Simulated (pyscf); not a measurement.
Thermochemistry of product channels of acetaldehyde (H₃C–CH=O) + H₃C–O⁻ on the singlet surface, in kJ/mol, from CCSD(T)/def2-TZVPPD + ΔMP2(QZVPPD) energies (ideal gas, 1 atm, RRHO with modes under 100 cm⁻¹ raised to 100, one conformer, R ln 2 for chiral ones without a mode under 150 cm⁻¹). Single points on ωB97X-D3(BJ)/def2-SVPD structures (PySCF, gas phase). Correlated levels are frozen-core, on RHF or UHF. ΔMP2 is the change of the MP2 total energy from the triple- to the quadruple-zeta basis.

| products | ΔE | ΔH(298 K) | ΔG(600 K) | ΔG(900 K) |
|---|---|---|---|---|
| H₃C–CH⁻–OH + formaldehyde (H₂C=O) | +154.2 | +153.8 | +146.7 | +141.6 |
| H₃C–CH₂–O⁻ + formaldehyde (H₂C=O) | +7.8 | +7.8 | +9.3 | +10.0 |

These are energies of the channels, which say nothing of barriers. The CCSD(T) − MP2 part came from the unnamed code, without density fitting, on the same reference.
